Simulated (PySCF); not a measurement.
Compound: C3H4ClF.
Numbering: `[CH3:1]/[C:2]([F:3])=[CH:4]\[Cl:5]` (hydrogens: H6, H7, H8 on C1; H9 on C4)

The geometry is computed with GFN2-xTB (gas phase).

What internal coordinates does the optimisation give?

```
               bond  length (pm)
              C1–C2        148.4
              C2–F3        135.4
              C2=C4        132.6
             C4–Cl5        171.5
C1–H6, C1–H7, C1–H8        108.8
              C4–H9        107.8
```

Bonds in one row agree within 1 pm and their mean is given. A selection of angles:
```
    angle  degrees
 C2–C1–H6    109.8
 H6–C1–H7    109.7
 H6–C1–H8    107.8
 C1–C2–F3    113.7
 C1–C2–C4    129.5
 F3–C2–C4    116.9
C2–C4–Cl5    122.6
 C2–C4–H9    122.3
Cl5–C4–H9    115.1
```

Dihedral angles: C1–C2–C4–Cl5 0° (synperiplanar).

The 5 heavy atoms lie in one plane (0.001 Å rms). Of the pairs four or more bonds apart, Cl5···H7 is among the closest relative to their van der Waals radii: 2.72 Å, 92 % of the sum of Bondi's values. The C–C distances run from 1.326 Å (C2=C4, drawn double) to 1.484 Å (C1–C2, drawn single), a spread of 0.158 Å.

Point group: Cs (tolerance 0.08 Å). GFN2-xTB frequencies: not computed here.

Cost: the TDDFT CAM-B3LYP/def2-SVPD run behind this (9 atoms in its input) took 14 s of wall time on one thread (processor not recorded).
